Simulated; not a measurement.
A nudged elastic band was laid between two geometries of CH6Si + H2O (11 atoms, charge 0, multiplicity 1).

These are results of RKS revPBE-D4/def2-SVP, not measurements.

```yaml
movable_images: 5
climbing_image: yes
spring: 5.0 eV/Å²
optimiser: quadratic models (default)
start_path: through a guess of the saddle point
force_threshold: 0.05 eV/Å
iteration_limit: 60
end_points: relaxed
```

Image 0:

```xyz
11
Properties=species:S:1:pos:R:3
Si -1.014 0.710 0.396
C 0.096 -0.662 1.095
H -1.714 0.262 -0.858
H -2.084 1.038 1.411
H -0.240 1.971 0.133
H 2.018 0.082 -1.675
O 1.095 0.169 -1.979
H -0.492 -1.573 1.325
H 0.869 -0.916 0.345
H 0.600 -0.332 2.026
H 0.865 -0.749 -2.219
```

Image 6:

```xyz
11
Properties=species:S:1:pos:R:3
Si -1.237 1.550 -0.724
C 1.086 -1.663 1.055
H -1.995 0.311 -0.314
H -1.265 2.558 0.385
H -1.912 2.125 -1.945
H 1.008 -0.705 0.506
O 0.402 1.228 -1.005
H 0.073 -2.072 1.236
H 1.675 -2.390 0.462
H 1.590 -1.491 2.026
H 0.573 0.548 -1.680
```

What changes between the two ends?

Bonds broken: Si1–C2, H6–O7. Bonds formed: Si1–O7, C2–H6. CH6Si + H2O becomes CH4 + H4OSi.

Give the energies along the band, and the barrier.

The forces met the threshold. The highest image is number 2 of 0 to 6, 41.1 kcal/mol above the first end and 58.6 kcal/mol above the last; the last end lies 17.5 kcal/mol below the first. Neighbouring images differ by up to 2.3 eV, so the band resolves the path poorly. A vibrational analysis at the climbing image gives one clearly imaginary mode, 1080i cm⁻¹: a first-order saddle point. The orbitals stay closed-shell, which can raise the energy where a bond breaks towards radicals; this wasn't checked here.

```json
{"image": "0", "path coordinate (Å)": "0.00", "energy (kcal/mol)": "0.0", "Si1–C2 (Å)": "1.90", "H6–O7 (Å)": "0.98", "Si1–O7 (Å)": "3.22"}
{"image": "1", "path coordinate (Å)": "1.85", "energy (kcal/mol)": "4.1", "Si1–C2 (Å)": "1.91", "H6–O7 (Å)": "0.98", "Si1–O7 (Å)": "3.09"}
{"image": "2", "path coordinate (Å)": "3.70", "energy (kcal/mol)": "41.1", "Si1–C2 (Å)": "2.24", "H6–O7 (Å)": "1.14", "Si1–O7 (Å)": "1.95"}
{"image": "3", "path coordinate (Å)": "5.06", "energy (kcal/mol)": "-12.0", "Si1–C2 (Å)": "3.10", "H6–O7 (Å)": "1.99", "Si1–O7 (Å)": "1.71"}
{"image": "4", "path coordinate (Å)": "6.42", "energy (kcal/mol)": "-16.9", "Si1–C2 (Å)": "3.71", "H6–O7 (Å)": "2.61", "Si1–O7 (Å)": "1.69"}
{"image": "5", "path coordinate (Å)": "7.77", "energy (kcal/mol)": "-17.4", "Si1–C2 (Å)": "4.03", "H6–O7 (Å)": "2.51", "Si1–O7 (Å)": "1.69"}
{"image": "6", "path coordinate (Å)": "9.13", "energy (kcal/mol)": "-17.5", "Si1–C2 (Å)": "4.34", "H6–O7 (Å)": "2.53", "Si1–O7 (Å)": "1.69"}
```

What is the geometry of the highest image?


```xyz
11
Properties=species:S:1:pos:R:3
Si -0.695 0.773 -0.180
C 0.340 -0.915 0.862
H -1.757 -0.137 -0.736
H -1.000 1.281 1.210
H -0.882 2.057 -0.984
H 0.884 -0.364 -0.419
O 0.993 0.531 -1.118
H -0.622 -1.320 1.232
H 0.904 -1.810 0.499
H 0.904 -0.498 1.721
H 0.932 0.402 -2.089
```

The band took 27 iterations and roughly 3 core-minutes.

Time of the run: 110 s on 2 threads of Intel(R) Xeon(R) Platinum 8488C (Sapphire Rapids) (shared host), peak memory 0.13 GiB.
